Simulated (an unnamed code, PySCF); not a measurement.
The pair A = CH4 (SMILES C) (first 5 atoms), B = C2H6 (SMILES CC); geometry from B3LYP-D3(BJ)/def2-TZVP.
(charge 0, multiplicity 1):
```xyz
13

C     -0.028     0.023     0.129
H     -0.985    -0.496     0.093
H      0.267     0.311    -0.879
H     -0.119     0.912     0.751
H      0.727    -0.638     0.554
C     -0.396    -0.656     3.932
C      0.431     0.627     3.906
H      0.201    -1.505     4.270
H     -0.783    -0.897     2.941
H     -1.250    -0.564     4.607
H      0.816     0.871     4.898
H     -0.166     1.476     3.566
H      1.285     0.535     3.233
```

Frozen-core correlation.

Programs: unnamed code (Gaussian orbitals); PySCF for the dispersion terms.

The monomers are drawn apart, rigid, along the line of their centres of mass. Counterpoise-corrected interaction energies (kcal/mol):

```json
[
 {"level": "PBE-D3(BJ)/def2-TZVPPD", "R = 5.011 Å": "-0.3372", "R = 6.233 Å": "-0.0733"},
 {"level": "wB97M-V/def2-TZVPPD", "R = 5.011 Å": "-0.2359", "R = 6.233 Å": "-0.0611"},
 {"level": "CCSD(T)/aug-cc-pVDZ", "R = 5.011 Å": "-0.2284", "R = 6.233 Å": "-0.0584"}
]
```

Task: R is the distance of the centres of mass. Find the local exponent m of E ∝ R⁻ᵐ between the two points.

Result: 
m = ln(E₁/E₂)/ln(R₂/R₁): PBE-D3(BJ)/def2-TZVPPD 7.0; wB97M-V/def2-TZVPPD 6.2; CCSD(T)/aug-cc-pVDZ 6.3. For scale, two fixed dipoles give m = 3, dipole and quadrupole 4, quadrupoles 5, and dispersion or dipole-induced dipole 6 at long range; at these distances several terms mix, and what is left of overlap and damping shifts m, so it need not match one of them.

The unnamed code is a program for electronic structure.
